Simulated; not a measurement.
Isolated molecules relaxed with PBE0-D4/def2-TZVP; ΔE leaves out vibrations. CCSD(T)/CBS is the MP2 limit (def2-TZVPP, def2-QZVPP) plus CCSD(T) − MP2 in def2-TZVPP, frozen cores. This one scheme is used for every species. Functionals use def2-TZVPP. One conformer a species, not always the lowest.

Consider the substitution at a C–N bond: `NC=C=O` + H₂S → `O=C=CS` + NH₃.

| level | ΔE (kcal/mol) |
| --- | --- |
| PBE0-D4 | -10.7 |
| r2SCAN | -11.1 |
| PBE0 | -10.4 |
| HF/CBS(def2) | -9.5 |

Q: What does CCSD(T)/CBS give? (Estimate.)

A: The calculation gave: -11.1 kcal/mol. The listed levels differ from it by 0.4, 0.0, 0.7, 1.6 kcal/mol.

Largest T1 diagnostic among the species: 0.016.

Leaving LDA and LC-ωPBE aside and taking each functional with its dispersion term where it has one, the values, not all of them listed here, spread over 1.9 kcal/mol, from B97M-V to CAM-B3LYP-D4. LDA lies +1.2 kcal/mol from PBE without D4. In def2-TZVPP, CCSD(T) changes the Hartree–Fock value by −1.0 kcal/mol (the triples alone add −0.5 kcal/mol) and MP2 changes it by −2.9 kcal/mol. At CCSD(T), def2-SVP lies +4.2 kcal/mol from the extrapolated value and def2-TZVPP +0.7 kcal/mol.

CCSD(T)/CBS has its own doubt, a few kJ/mol and more with outer-core shells, so smaller differences from it don't rank the levels.

Wall-clock times of runs on species here (3 to 7 atoms): CCSD(T)/def2-SVP single point (4 runs), 0.15 to 1.3 s each; B3LYP-D4/def2-TZVPP single point (4 runs), 0.25 to 2.1 s each; PBE0-D4/def2-TZVP relaxation (4 runs), 0.6 to 17 s each; PBE0-D4/def2-TZVP vibrational analysis (4 runs), 2.9 to 47 s each. They ran on 2 threads of AMD EPYC 7R13 or Arm Neoverse V2 (where recorded). Some hosts were shared, and the program was a development build.
